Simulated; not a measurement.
hcp Tc was calculated with PBE (plane waves, PAW).

Run with plane-wave cutoff 520 eV, 30×30×16 k mesh (along the axes of the cell as run), Fermi–Dirac smearing of 0.05 eV width, no spin polarisation, scalar-relativistic PAW data made under PBE.

Computed at the level's own relaxed cell.

Elastic tensor (GPa, Voigt notation, ions relaxed):

```
  488.5   218.9   185.9     0.0     0.0     0.0
  218.9   488.5   185.9     0.0     0.0     0.0
  185.9   185.9   537.2     0.0     0.0     0.0
    0.0     0.0     0.0   136.8     0.0     0.0
    0.0     0.0     0.0     0.0   136.8     0.0
    0.0     0.0     0.0     0.0     0.0   134.8
```

Q: Work out the Voigt, Reuss and Hill averages of the bulk and shear moduli, Young's modulus and Poisson's ratio from the printed constants.

A: K_V = [C11 + C22 + C33 + 2(C12 + C13 + C23)]/9 = [1514.2 + 2 × 590.7]/9 = 299.5 GPa. G_V = [1514.2 − 590.7 + 3 × 408.4]/15 = 143.2 GPa. From the compliances S = C⁻¹, K_R = 299.5 and G_R = 141.9 GPa. Hill means: K = 299.5, G = 142.6 GPa. E = 9KG/(3K + G) = 369 GPa, ν = (3K − 2G)/(6K + 2G) = 0.29, K/G = 2.10.
